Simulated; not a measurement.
## Zinc-blende AlSb: smallest direct gap on the k points sampled by level of theory

No measured gap is used here.

| level (code) | value (eV) | cell (Å³/atom) |
|---|---|---|
| LDA+SOC | [?] | 28.87 |
| PBE+SOC | [?] | 28.87 |
| RPBE | 1.73 | 28.87 |
| PBE-D3(BJ) | 1.56 | 29.06 |
| PBE-D4 | 1.57 | 29.02 |
| PBEsol-D3(BJ) | 1.71 | 28.30 |
| r²SCAN-D4 | 2.12 | 29.16 |
| r²SCAN+rVV10 | [?] | 29.19 |
| HSE06-D3(BJ) | 2.63 | 28.14 |
| r²SCAN0 | [?] | 28.87 |
| Hartree–Fock | 8.13 | 28.87 |
| G0W0@PBE0 | 2.87 | 28.87 |

### Question
What belongs in the gaps?

### Answer

- LDA+SOC, value (eV): 1.22
- PBE+SOC, value (eV): 1.41
- r²SCAN+rVV10, value (eV): 2.10
- r²SCAN0, value (eV): 3.32

At these levels the smallest gap is indirect and lower: LDA+SOC 0.92, PBE+SOC 1.00, RPBE 1.28, PBE-D3(BJ) 1.22, PBE-D4 1.22, PBEsol-D3(BJ) 1.09, r²SCAN-D4 1.49, r²SCAN+rVV10 1.44, HSE06-D3(BJ) 1.70, r²SCAN0 2.51, Hartree–Fock 6.56, G0W0@PBE0 2.21 eV. Computed values are for a static lattice. Levels without +SOC have no spin–orbit coupling; where heavier elements are present it shifts gaps, mostly down, and can invert bands.  G0W0@PBE0: GW on a hybrid start was not checked against another program. Values are at the measured cell; PBE-D3(BJ) at the level's own equilibrium cell; PBE-D4 at the level's own equilibrium cell; PBEsol-D3(BJ) at the level's own equilibrium cell; r²SCAN-D4 at the level's own equilibrium cell; r²SCAN+rVV10 at the level's own equilibrium cell; HSE06-D3(BJ) at the level's own equilibrium cell. Cutoffs and k meshes differ between the levels. The program's density-functional and Hartree–Fock values are scalar-relativistic unless marked +SOC, with PAW data made under PBE.
